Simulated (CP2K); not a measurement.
# SiH2O2 (SMILES O[Si]O): GFN1-xTB, part 2 of 2

CP2K 2026.2.

### Step 3. The distorted shape

File mol.inp:

```
&GLOBAL
   PROJECT mol
   RUN_TYPE ENERGY
   PRINT_LEVEL MEDIUM
&END

&FORCE_EVAL
   METHOD Quickstep
   &DFT
      &QS
         METHOD XTB
         EPS_DEFAULT 1.0E-10
         &XTB
            GFN_TYPE 1
            CHECK_ATOMIC_CHARGES F
         &END
      &END
      &POISSON
         PERIODIC NONE
         POISSON_SOLVER ANALYTIC
      &END
      &SCF
         SCF_GUESS ATOMIC
         EPS_SCF 1.0E-06
         MAX_SCF 50
         &OT
            MINIMIZER CG
            PRECONDITIONER FULL_ALL
         &END
         &OUTER_SCF
            EPS_SCF 1.0E-06
            MAX_SCF 5
         &END
      &END
      &PRINT
         &MOMENTS
            PERIODIC F
            REFERENCE COM
            MAX_MOMENT 1
         &END
         &MO_CUBES
            NLUMO 1
            NHOMO -1
            WRITE_CUBE F
         &END
         &HIRSHFELD OFF
         &END
      &END
   &END
   &SUBSYS
      &CELL
         ABC 15.8 13.4 13.5
         PERIODIC NONE
      &END
      &COORD
         UNIT bohr
         O     -3.5446670    -0.0100118    -0.8643664
         Si    -1.2180362    -1.3057970     0.7281058
         O      1.1403420     0.5438670    -0.2150565
         H     -3.1453679     1.4157866    -1.9246917
         H      3.5925583    -0.0247554     0.8190073
      &END
      &TOPOLOGY
         &CENTER_COORDINATES
         &END
      &END
   &END
&END
```

Started as:

```
$ OMP_NUM_THREADS=1 cp2k.psmp mol.inp > mol.out
```

Output:

```text
CP2K| version string:                                       CP2K version 2026.2
 CP2K| Input file name                                                   mol.inp

 GLOBAL| Basis set file name                                           BASIS_SET
 GLOBAL| Potential file name                                           POTENTIAL
 GLOBAL| Coordinate file name                                      __STD_INPUT__
 GLOBAL| Method name                                                        CP2K
 GLOBAL| Project name                                                        mol
 GLOBAL| Run type                                                         ENERGY
 GLOBAL| FFT library                                                       FFTW3
 GLOBAL| Diagonalization library                                       ScaLAPACK
 GLOBAL| Global print level                                               MEDIUM
 GLOBAL| Total number of message passing processes                             1
 GLOBAL| Number of threads for this process                                    1
 GLOBAL| CPU model name                                                  UNKNOWN

 CELL| Volume [angstrom^3]:                                          2858.220000
 CELL| Vector a [angstrom]:      15.800     0.000     0.000   |a| =    15.800000
 CELL| Vector b [angstrom]:       0.000    13.400     0.000   |b| =    13.400000
 CELL| Vector c [angstrom]:       0.000     0.000    13.500   |c| =    13.500000
 CELL| Angle (b,c), alpha [degree]:                                    90.000000
 CELL| Angle (a,c), beta  [degree]:                                    90.000000
 CELL| Angle (a,b), gamma [degree]:                                    90.000000
 CELL| Numerically orthorhombic:                                             YES
 CELL| Periodicity                                                          NONE

 GENERATE|  Preliminary Number of Bonds generated:                             0
 GENERATE|  Achieved consistency in connectivity generation.

 xTB| Parameter file                                             xTB1_parameters
 xTB| Basis expansion STO-NG                                                   6
 xTB| Basis expansion STO-NG for Hydrogen                                      4
 xTB| Repulsive pair potential accuracy                               0.1000E-09
 xTB| Repulsive enhancement factor                                      0.000000
 xTB| Halogen interaction potential                                            T
 xTB| Halogen interaction potential cutoff radius                         20.000
 xTB| Nonbonded interactions                                                   F
 xTB| vdW potential type:                                              DFTD3(BJ)
 xTB| D3 Dispersion: Parameter                                         dftd3.dat
 xTB| Huckel constants ks kp kd                        1.850     2.250     2.000
 xTB| Huckel constants ksp k2sh                                  2.080     2.850
 xTB| Mataga-Nishimoto exponent                                            2.000
 xTB| Repulsion potential exponent                                         1.500
 xTB| Coordination number scaling kcn(s) kcn(p) kc     0.006    -0.003    -0.005
 xTB| Electronegativity scaling                                           -0.007
 xTB| Halogen potential scaling kxr kx2                          1.300     0.440
 xTB| SCC mixer:                                                       AUTO
 xTB| tblite accuracy:                                                 1.000E+00
 xTB| tblite SCC mixer damping:                                            0.400
 xTB| tblite SCC mixer iterations:                                           250
 xTB| tblite SCC mixer memory:                                               250
 xTB| tblite SCC mixer solver:                                         GVD
 xTB| tblite SCC mixer omega0:                                         1.000E-02
 xTB| tblite SCC mixer min weight:                                     1.000E+00
 xTB| tblite SCC mixer max weight:                                     1.000E+05
 xTB| tblite SCC mixer weight factor:                                  1.000E-02

 vdW POTENTIAL|                                                   Pair Potential
 vdW POTENTIAL|          DFT-D3 (Version 3.1)
 vdW POTENTIAL|          Potential Form: S. Grimme et al, JCP 132: 154104 (2010)
 vdW POTENTIAL|          BJ Damping: S. Grimme et al, JCC 32: 1456 (2011)
 vdW POTENTIAL|          Cutoff Radius [Bohr]:                             15.00
 vdW POTENTIAL|          s6 Scaling Factor:                               1.0000
 vdW POTENTIAL|          a1 Damping Factor:                               0.6300
 vdW POTENTIAL|          s8 Scaling Factor:                               2.4000
 vdW POTENTIAL|          a2 Damping Factor:                               5.0000
 vdW POTENTIAL|          Cutoff for CN calculation:                   0.1000E-05

 ATOMIC KIND INFORMATION

  1. Atomic kind: O                                     Number of atoms:       2

     Orbital Basis Set                                             Oxygen_STO-6G

       Number of orbital shell sets:                                           2
       Number of orbital shells:                                               2
       Number of primitive Cartesian functions:                               12
       Number of Cartesian basis functions:                                    4
       Number of spherical basis functions:                                    4
       Norm type:                                                              2

     AE Potential information for                                         Oxygen
       Gaussian exponent of the core charge distribution:               3.753049
       Electronic configuration (s p d ...):                       2   4   0   0

  2. Atomic kind: Si                                    Number of atoms:       1

     Orbital Basis Set                                            Silicon_STO-6G

       Number of orbital shell sets:                                           3
       Number of orbital shells:                                               3
       Number of primitive Cartesian functions:                               18
       Number of Cartesian basis functions:                                   10
       Number of spherical basis functions:                                    9
       Norm type:                                                              2

     AE Potential information for                                        Silicon
       Gaussian exponent of the core charge distribution:               1.623245
       Electronic configuration (s p d ...):                       2   2   0   0

  3. Atomic kind: H                                     Number of atoms:       2

     Orbital Basis Set                                           Hydrogen_STO-4G

       Number of orbital shell sets:                                           2
       Number of orbital shells:                                               2
       Number of primitive Cartesian functions:                               16
       Number of Cartesian basis functions:                                    2
       Number of spherical basis functions:                                    2
       Norm type:                                                              2

     AE Potential information for                                       Hydrogen
       Gaussian exponent of the core charge distribution:              12.500000
       Electronic configuration (s p d ...):                       1   0   0   0

 MOLECULE KIND INFORMATION

 All atoms are their own molecule, skipping detailed information

 TOTAL NUMBERS AND MAXIMUM NUMBERS

  Total number of            - Atomic kinds:                                   3
                             - Atoms:                                          5
                             - Shell sets:                                    11
                             - Shells:                                        11
                             - Primitive Cartesian functions:                 74
                             - Cartesian basis functions:                     22
                             - Spherical basis functions:                     21

  Maximum angular momentum of the orbital basis functions:                     2

 MODULE QUICKSTEP: ATOMIC COORDINATES IN ANGSTROM

   Atom Kind Element         X             Y             Z       Z(eff)     Mass
      1    1 O     8      6.011572      6.665600      6.585148   6.0000  15.9994
      2    2 Si   14      7.242772      5.979900      7.427848   4.0000  28.0855
      3    1 O     8      8.490772      6.958700      6.928748   6.0000  15.9994
      4    3 H     1      6.222872      7.420100      6.024049   1.0000   1.0079
      5    3 H     1      9.788428      6.657798      7.475951   1.0000   1.0079

 SCF PARAMETERS         Density guess:                                    ATOMIC
                        --------------------------------------------------------
                        max_scf:                                              50
                        max_scf_history:                                       0
                        max_diis:                                              4
                        --------------------------------------------------------
                        eps_scf:                                        1.00E-06
                        eps_scf_history:                                0.00E+00
                        eps_diis:                                       0.00E+00
                        eps_eigval:                                     1.00E-05
                        --------------------------------------------------------
                        level_shift [a.u.]:                             0.000000
                        --------------------------------------------------------
                        Outer loop SCF in use
                        No variables optimised in outer loop
                        eps_scf                                         1.00E-06
                        max_scf                                                5
                        No outer loop optimization
                        step_size                                       5.00E-01

 PW_GRID| Information for grid number                                          1
 PW_GRID| Cutoff [a.u.]                                                      1.0
 PW_GRID| spherical cutoff:                                                   NO
 PW_GRID|   Bounds   1             -7       7                Points:          15
 PW_GRID|   Bounds   2             -6       5                Points:          12
 PW_GRID|   Bounds   3             -6       5                Points:          12
 PW_GRID| Volume element (a.u.^3)   8.930         Volume (a.u.^3)     19288.2249
 PW_GRID| Grid span                                                    FULLSPACE

 POISSON| Solver                                                        ANALYTIC
 POISSON| Periodicity                                                       NONE

 Extrapolation method: initial_guess

 Number of electrons:                                                         18
 Number of occupied orbitals:                                                  9
 Number of molecular orbitals:                                                 9

 Number of orbital functions:                                                 21
 Number of independent orbital functions:                                     21

 SCF WAVEFUNCTION OPTIMIZATION

  ----------------------------------- OT ---------------------------------------
  Minimizer      : CG                  : conjugate gradient
  Preconditioner : FULL_ALL            : diagonalization, state selective
  Precond_solver : DEFAULT
  Line search    : 2PNT                : 2 energies, one gradient
  stepsize       :    0.15000000                  energy_gap     :    0.08000000
  eps_taylor     :   0.10000E-15                  max_taylor     :             4
  ----------------------------------- OT ---------------------------------------

  Step     Update method      Time    Convergence         Total energy    Change
  ------------------------------------------------------------------------------
     1 OT CG       0.15E+00    0.0     0.24515062       -12.0882035568 -1.21E+01
     - OT LS       0.40E-01    0.0                      -10.6157041558
     2 OT CG       0.40E-01    0.0     0.06809043       -12.3119480892 -2.24E-01
     - OT LS       0.54E-01    0.0                      -12.3268136293
     3 OT CG       0.54E-01    0.0     0.04596330       -12.3277779540 -1.58E-02
     - OT LS       0.38E-01    0.0                      -12.3339535530
[... 31 lines of this table left out ...]
     - OT LS       0.67E-01    0.0                      -12.3386590422
    20 OT CG       0.67E-01    0.0     0.00000061       -12.3386590422 -2.39E-11

  *** SCF run converged in    20 steps ***

  Core Hamiltonian energy:                                    -12.47432089380417
  Repulsive potential energy:                                   0.04608152106722
  Electronic energy:                                            0.08747935293700
  DFTB3 3rd order energy:                                       0.00320669482491
  Dispersion energy:                                           -0.00110571723831
  Correction for halogen bonding:                               0.00000000000000

  Total energy:                                               -12.33865904221335

  outer SCF iter =    1 RMS gradient =   0.61E-06 energy =        -12.3386590422
  outer SCF loop converged in   1 iterations or   39 steps

 MULLIKEN POPULATION ANALYSIS

  # Atom   Element   Kind        Atomic population                    Net charge
       1     O          1                 6.527801                     -0.527801
       3     O          1                 6.494765                     -0.494765
       2     Si         2                 3.601628                      0.398372
       4     H          3                 0.659264                      0.340736
       5     H          3                 0.716542                      0.283458
 # Total charge                          18.000000                      0.000000

 TB_DIPOLE| Dipole type                                             non-periodic
 TB_DIPOLE| Ref. Point [Bohr]      13.74183182      12.17572834      13.34174041
 TB_DIPOLE| Moment [a.u.]           0.76804619      -0.30860225       0.42901508
 TB_DIPOLE| Moment [Debye]          1.95217850      -0.78438859       1.09044747
 TB_DIPOLE| Derivative [a.u.]       0.00000000       0.00000000       0.00000000

 -------------------------------------------------------------------------------
 ----                             MULTIGRID INFO                            ----
 -------------------------------------------------------------------------------
 total grid count     :          2162              cutoff [a.u.]            1.00

 PW_GRID| Information for grid number                                          2
 PW_GRID| Cutoff [a.u.]                                                      1.0
 PW_GRID| spherical cutoff:                                                   NO
 PW_GRID|   Bounds   1             -7       7                Points:          15
 PW_GRID|   Bounds   2             -6       5                Points:          12
 PW_GRID|   Bounds   3             -6       5                Points:          12
 PW_GRID| Volume element (a.u.^3)   8.930         Volume (a.u.^3)     19288.2249
 PW_GRID| Grid span                                                    FULLSPACE

 POISSON| Solver                                                        ANALYTIC
 POISSON| Periodicity                                                       NONE

  Eigenvalues of the occupied subspace spin            1
 ---------------------------------------------
      -0.71761054     -0.70336289     -0.57182415     -0.55839521
      -0.50870601     -0.49868100     -0.48284352     -0.48113497
      -0.35693919
 Fermi Energy [eV] :   -9.712809

 ENERGY| Total FORCE_EVAL ( QS ) energy [hartree]            -12.338659042213351

 MEMORY| Estimated peak process memory [MiB]                                 153

 -------------------------------------------------------------------------------
 ----                             MULTIGRID INFO                            ----
 -------------------------------------------------------------------------------
 total grid count     :          4752              cutoff [a.u.]            1.00

 -------------------------------------------------------------------------------
 -                                                                             -
 -                                T I M I N G                                  -
 -                                                                             -
 -------------------------------------------------------------------------------
 SUBROUTINE                       CALLS  ASD         SELF TIME        TOTAL TIME
                                MAXIMUM       AVERAGE  MAXIMUM  AVERAGE  MAXIMUM
 CP2K                                 1  1.0    0.006    0.006    0.311    0.311
 qs_energies                          1  2.0    0.000    0.000    0.228    0.228
 scf_env_do_scf                       1  3.0    0.000    0.000    0.222    0.222
 scf_env_do_scf_inner_loop           39  4.0    0.003    0.003    0.216    0.216
 qs_scf_new_mos                      39  5.0    0.000    0.000    0.200    0.200
 qs_scf_loop_do_ot                   39  6.0    0.000    0.000    0.200    0.200
 ot_scf_mini                         39  7.0    0.000    0.000    0.187    0.187
 dbcsr_multiply_generic             601  9.9    0.011    0.011    0.174    0.174
 ot_mini                             39  8.0    0.000    0.000    0.093    0.093
 qs_ot_get_derivative                20  9.0    0.000    0.000    0.077    0.077
 qs_init_subsys                       1  2.0    0.002    0.002    0.076    0.076
 qs_dispersion_pairpot_init           1  3.0    0.069    0.069    0.069    0.069
 make_m2s                          1202 10.9    0.005    0.005    0.069    0.069
 qs_ot_get_p                         40  8.0    0.000    0.000    0.062    0.062
 qs_ot_get_derivative_diag           19 10.0    0.000    0.000    0.057    0.057
 -------------------------------------------------------------------------------

 -------------------------------------------------------------------------------
```

Run time: 0.59 s. Hardware: 1 thread of Arm Neoverse V1, shared host.

### Step 4. What came out

What follows sums up all 2 parts.

Level: GFN1-xTB.

| quantity | value |
| --- | --- |
| first shape: total energy | -12.42298 Eh |
| first shape: dipole moment (from atomic charges alone) | 1.84 D |
| first shape: HOMO energy | -9.91 eV |
| first shape: dispersion energy | -2.51 kJ/mol |
| distorted shape: total energy | -12.33866 Eh |
| distorted shape: dipole moment (from atomic charges alone) | 2.37 D |
| distorted shape: HOMO energy | -9.71 eV |
| distorted shape: dispersion energy | -2.90 kJ/mol |
| energy change with the O3–H5 bond stretched from 0.960 to 1.440 Å | 2.294 eV |

One bond (distorted shape) is far stretched, which a spin-restricted single reference describes badly. With the O3–H5 bond stretched from 0.960 to 1.440 Å the energy rises by 2.29 eV (53 kcal/mol). The first shape isn't relaxed at this level, so the change isn't measured from a minimum. A restricted reference can't describe the breaking bond well at this length. The dipole (first shape) comes from point charges on the atoms alone, without atomic dipoles, so it is partial. The dipole (distorted shape) comes from point charges on the atoms alone, without atomic dipoles, so it is partial.
